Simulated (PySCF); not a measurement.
Several molecules and their computed UV-vis stick spectra, shuffled. Level of theory: PySCF, TDDFT wB97X-D/def2-SVPD, vertical, gas phase, core orbitals frozen in the response. Geometries: GFN2-xTB; one conformer of each isolated species. Triplets are in the Tamm–Dancoff approximation.

A. `C#C[C@H]1CCC(=O)OC1`
B. `O=C(O)[C@@]12CC=C[C@@H]1C2`
C. `N#C/C=C\C#N`
D. `C=C(Cl)C(=O)C#CC`

Lowest singlet levels (six at most, fewer where fewer were computed) with oscillator strengths:

1. 223 nm (f 0.362); 211 nm (f 0.000); 210 nm (f 0.000); 177 nm (f 0.000); 176 nm (f 0.038); 175 nm (f 0.018); T1 3.24 eV
2. 219 nm (f 0.001); 183 nm (f 0.000); 177 nm (f 0.001); 176 nm (f 0.002); 160 nm (f 0.074); 157 nm (f 0.055); T1 5.18 eV
3. 336 nm (f 0.000); 276 nm (f 0.000); 249 nm (f 0.122); 233 nm (f 0.187); 202 nm (f 0.001); 176 nm (f 0.000); T1 3.26 eV
4. 211 nm (f 0.006); 193 nm (f 0.101); 181 nm (f 0.038); 173 nm (f 0.029); 166 nm (f 0.191); 161 nm (f 0.013); T1 4.28 eV

Task: Which spectrum belongs to which structure?

Result: 1 = C, 2 = A, 3 = D, 4 = B.
- A: S1 at 5.65 eV, HOMO→LUMO (67%), HOMO→LUMO+1 (23%); Löwdin shares by element: HOMO oxygen 71%, carbon 19% or more; LUMO carbon 34% or more, oxygen 25% (atoms not listed hold the other 40%); HOMO -9.80 and LUMO 1.67 eV.
- B: S1 at 5.89 eV, HOMO-1→LUMO (52%), HOMO-1→LUMO+2 (17%), HOMO→LUMO (15%); Löwdin shares by element: HOMO carbon 75% or more (atoms not listed hold the other 25%); LUMO carbon 48% or more, oxygen 16% or more (atoms not listed hold the other 36%); HOMO -8.84 and LUMO 1.67 eV.
- C: S1 at 5.57 eV, HOMO→LUMO (94%); Löwdin shares by element: HOMO carbon 41% or more, nitrogen 34% (atoms not listed hold the other 25%); LUMO carbon 51% or more, nitrogen 24% (atoms not listed hold the other 25%); HOMO -10.71 and LUMO -1.40 eV; point group C2v, 3 of its 6 listed states under f = 0.0005.
- D: S1 at 3.69 eV, HOMO-1→LUMO (73%), HOMO-3→LUMO (22%); Löwdin shares by element: HOMO (one of a set within 0.03 eV) carbon 50% or more, chlorine 34%, oxygen 8%; LUMO carbon 50% or more, oxygen 21% (atoms not listed hold the other 29%); HOMO -9.67 and LUMO -0.76 eV.
A and C have S1 within 0.08 eV of each other; their strongest listed levels stand at 7.75 eV (f 0.074) and 5.57 eV (f 0.362).

Run times: 4 timed runs behind this (TDDFT wB97X-D/def2-SVPD; inputs of 8 to 17 atoms) needed 15 s to 2.9 min of wall time each, on one thread of Arm Neoverse N1 or Arm Neoverse V1 (where recorded). Some hosts were shared with other jobs, which can slow a run.
